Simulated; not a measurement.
Born–Oppenheimer molecular dynamics of BH4NO (7 atoms, charge 0, multiplicity 1). It starts from a rough guess of a transition structure, not a stationary point.

Method: UKS B3LYP-D4/def2-SVP.

```
ensemble                      : NVE (velocity Verlet)
time step                     : 0.5 fs
steps asked                   : 150
starting velocities drawn for : 600 K
seed                          : 366170
```

First frame:

```xyz
7
Properties=species:S:1:pos:R:3
B 0.037 0.618 0.356
O -0.139 -1.083 0.718
N -0.211 0.439 -0.938
H -0.326 -0.833 -0.524
H 0.280 1.340 1.223
H 0.706 -1.488 0.919
H -0.348 1.006 -1.754
```

(1) What does the run give?

(2) What happens to the structure?

(3) How do temperature and energy run in time?

Results:

(1) All steps were run.

```
steps done                                               : 150
time covered                                             : 75 fs
mean temperature over the second half                    : 2563 K
spread of the potential energy over the second half      : 91.4 meV per atom
mean potential energy of the second half above the start : -181.5 meV per atom
```

The conserved energy stayed within 1.4 meV per atom of its start (net change -0.74 meV per atom), so the integration is sound. The system heated up, since it started high on the potential surface and ran downhill. A run of 0.075 ps of so small a system gives no equilibrium averages. The orbitals stay closed-shell, which can raise the energy where a bond breaks towards radicals; this wasn't checked here.

(2) The step under study would form O2–H4 and break B1–O2, N3–H4. These pairs go: O2–H4 1.28 → 1.80 Å, B1–O2 1.75 → 1.38 Å, N3–H4 1.34 → 0.95 Å. In the last frame they stand as before the step (other bonds may differ from the relaxed reactants and products). It ends as one piece, BH4NO. Pairs count as bonded within 1.25 times the sum of covalent radii (0.12 Å more for H–H). This is one draw of velocities; another would differ in detail.

(3) 
```
time (fs)  T (K)  potential energy less start (eV)  conserved less start (meV/atom)
      0.0    600                             0.000                             0.00
      6.0   1153                            -0.359                            -0.23
     12.0   2472                            -1.209                             0.06
     18.0   3305                            -1.746                             0.30
     24.0   4011                            -2.206                            -0.28
     30.0   3050                            -1.589                            -0.76
     36.0   2385                            -1.161                            -1.04
     42.0    859                            -0.165                             0.26
     48.0   1428                            -0.538                            -0.48
     54.0   3500                            -1.877                            -0.47
     60.0   3730                            -2.026                            -0.39
     66.0   3126                            -1.632                             0.10
     72.0   2752                            -1.391                            -0.03
```

Run time: 5.8 min on 1 thread of Arm Neoverse V2, with other jobs on the host, peak memory 0.13 GiB.
